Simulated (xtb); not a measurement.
**[HO2]− (hydroperoxide(1-)): GFN2-xTB**

Aim: the vertical singlet–triplet gap of [HO2]− (hydroperoxide(1-)) at GFN2-xTB, from 2 runs. 

The results are computed with xtb 6.7.1.

6 further runs of the same task are left out: 3 that didn't finish, 3 set aside as unsound or not needed.

**1. The structure to begin with**

The species is [HO2]− (3 atoms), meant as a singlet with charge -1. As SMILES, `[O-]O`. The coordinates come from a GFN2-xTB relaxation.

Bond lengths: O1–O2 1.458 Å, O2–H3 0.963 Å. Angles: O1–O2–H3 100.3°.

**2. Energy and forces at GFN2-xTB**

File input.xyz:

```xyz
3

O     -0.35504     1.01328    -0.08071
O     -0.24445    -0.43662    -0.18091
H      0.59949    -0.57667     0.26162
```

Launch:

```
$ xtb -c -1 --json --gfn 2 --grad -- input.xyz > input.out 2> xtb.err
```

Standard output, shortened:

```text
* xtb version 6.7.1
[...]
          :  # basis functions                   9          :
[...]
          :  # electrons                        14          :
[...]
          :  Hamiltonian                  GFN2-xTB          :
[...]
          :  net charge                         -1          :
          :  unpaired electrons                  0          :
[...]
   *** convergence criteria satisfied after 10 iterations ***
[...]
         ::                     SUMMARY                     ::
         :::::::::::::::::::::::::::::::::::::::::::::::::::::
         :: total energy              -8.709311771637 Eh    ::
         :: gradient norm              0.000789368161 Eh/a0 ::
         :: HOMO-LUMO gap              6.523236491413 eV    ::
         ::.................................................::
         :: SCC energy                -8.726164041941 Eh    ::
         :: -> isotropic ES            0.253398585626 Eh    ::
         :: -> anisotropic ES         -0.017214573683 Eh    ::
         :: -> anisotropic XC         -0.008896788882 Eh    ::
         :: -> dispersion             -0.000485465537 Eh    ::
         :: repulsion energy           0.016852270305 Eh    ::
         :: add. restraining           0.000000000000 Eh    ::
         :: total charge              -1.000000000000 e     ::
         :::::::::::::::::::::::::::::::::::::::::::::::::::::
[...]
         7        2.0000           -0.0650818              -1.7710 (HOMO)
         8                          0.1746428               4.7523 (LUMO)
[...]
     #   Z          covCN         q      C6AA      α(0)
     1   8 O        0.902    -0.727    29.429     7.274
     2   8 O        1.707    -0.482    22.478     6.401
     3   1 H        0.805     0.209     1.074     1.628
[...]
     #   Z sym  total        # sym  WBO       # sym  WBO       # sym  WBO
 ---------------------------------------------------------------------------
     1   8 O    0.933 --     2 O    0.930
     2   8 O    1.883 --     3 H    0.953     1 O    0.930
     3   1 H    0.956 --     2 O    0.953
 ---------------------------------------------------------------------------
[...]
molecular dipole:
                 x           y           z       tot (Debye)
 q only:        0.947      -1.223       0.379
   full:        1.166      -1.417       0.476       4.819
molecular quadrupole (traceless):
[...]
          | TOTAL ENERGY               -8.709311771637 Eh   |
          | GRADIENT NORM               0.000789368161 Eh/α |
          | HOMO-LUMO GAP               6.523236491413 eV   |
           -------------------------------------------------
[...]
```

Standard error:

```text
normal termination of xtb
```

Run time: 0.039 s. Hardware: 1 thread of Intel Xeon Platinum 8259CL at 2.50GHz (Skylake/Cascade Lake), shared host.

**3. The triplet: the charge distribution at GFN2-xTB**

File detailed.inp:

```
$chrg -1
$spin 2
$end
```

File geo.gen:

```
3 C
 O H
   1  1     -0.35504000      1.01328000     -0.08071000
   2  1     -0.24445000     -0.43662000     -0.18091000
   3  2      0.59949000     -0.57667000      0.26162000
```

Launch:

```
$ xtb geo.gen --lmo --input detailed.inp --gfn2 --dipole > out.txt
```

Standard output, shortened:

```text
* xtb version 6.7.1
[...]
          :  # basis functions                   9          :
[...]
          :  # electrons                        14          :
[...]
          :  Hamiltonian                  GFN2-xTB          :
[...]
          :  net charge                         -1          :
          :  unpaired electrons                  2          :
[...]
   *** convergence criteria satisfied after 10 iterations ***
[...]
         ::                     SUMMARY                     ::
         :::::::::::::::::::::::::::::::::::::::::::::::::::::
         :: total energy              -8.465640493384 Eh    ::
         :: gradient norm              0.530722782673 Eh/a0 ::
         :: HOMO-LUMO gap              6.550916818974 eV    ::
         ::.................................................::
         :: SCC energy                -8.482492763689 Eh    ::
         :: -> isotropic ES            0.245283356395 Eh    ::
         :: -> anisotropic ES         -0.017007942460 Eh    ::
         :: -> anisotropic XC         -0.006834394604 Eh    ::
         :: -> dispersion             -0.000485744494 Eh    ::
         :: repulsion energy           0.016852270305 Eh    ::
         :: add. restraining           0.000000000000 Eh    ::
         :: total charge              -1.000000000000 e     ::
         :::::::::::::::::::::::::::::::::::::::::::::::::::::
[...]
         8        1.0000            0.1691046               4.6016 (HOMO)
         9                          0.4098464              11.1525 (LUMO)
[...]
     #   Z          covCN         q      C6AA      α(0)
     1   8 O        0.902    -0.670    27.877     7.080
     2   8 O        1.707    -0.535    23.637     6.564
     3   1 H        0.805     0.205     1.092     1.641
[...]
molecular dipole:
                 x           y           z       tot (Debye)
 q only:        0.929      -1.065       0.387
   full:        1.119      -1.135       0.482       4.231
molecular quadrupole (traceless):
[...]
          | TOTAL ENERGY               -8.465640493384 Eh   |
          | GRADIENT NORM               0.530722782673 Eh/α |
          | HOMO-LUMO GAP               6.550916818974 eV   |
           -------------------------------------------------
[...]
```

Standard error:

```text
normal termination of xtb
```

It also wrote xtblmoinfo:

```text
3
 8       -0.6709283633        1.9148216876       -0.1525197955 -0.6701724318E+00
 8       -0.4619435512       -0.8250922205       -0.3418703532 -0.5349567655E+00
 1        1.1328719144       -1.0897483643        0.4943901487  0.2051291973E+00
    8    1.66465168    0.40984635    0.16910459   -8.48249276
 1        0.4738426507       -1.0072301626        0.1458543539
 2       -0.6469559669       -1.3261786699       -0.4976459742
 2       -0.3387423456       -0.5356006622       -0.7695216537
 2       -0.7760648727       -0.6246431470        0.0363059975
 2       -0.2144227326        1.8293697834       -0.4232704341
 2       -0.6381664872        1.7431756258        0.3558795154
 2       -1.0952818394        1.7069555521       -0.4063043296
 2       -0.7441926003        2.4714303017       -0.1307886839
  0.566219  0.429280  0.004501
  0.005552  0.394134  0.600314
```

Wall time 0.063 s (1 thread of Intel Xeon Platinum 8259CL at 2.50GHz (Skylake/Cascade Lake), shared host).

Atomic charges (e):

```tsv
atom	Mulliken
O1	-0.670
O2	-0.535
H3	+0.205
```

**4. What came out**

Level: GFN2-xTB.

| quantity | value |
| --- | --- |
| singlet: total energy | -8.70931 Eh |
| singlet: HOMO energy | -1.77 eV |
| singlet: LUMO energy | 4.75 eV |
| singlet: HOMO–LUMO gap | 6.52 eV |
| singlet: dispersion energy | -1.27 kJ/mol |
| singlet: largest force on an atom | 0.031 eV/Å |
| singlet: mean polarisability (D4 model) | 15.3 bohr³ |
| triplet: total energy | -8.46564 Eh |
| triplet: HOMO energy (partly filled) | 4.60 eV |
| triplet: LUMO energy | 11.15 eV |
| triplet: dispersion energy | -1.28 kJ/mol |
| triplet: mean polarisability (D4 model) | 15.3 bohr³ |
| vertical energy of the triplet above the singlet | 6.631 eV |

**Reading.** The method runs without spin polarisation, so open shells lack the exchange term that lowers high spin: such gaps come out too high and can have the wrong sign. At this shape the triplet lies 6.63 eV (640 kJ/mol) above the singlet. For an anion a state so high probably lies above electron detachment. Mulliken charges (singlet) run from -0.73 on O1 to +0.21 on H3. The HOMO (triplet) lies at positive energy, 4.60 eV: the electron is unbound at this level or held by a compact basis; values depend on the basis.
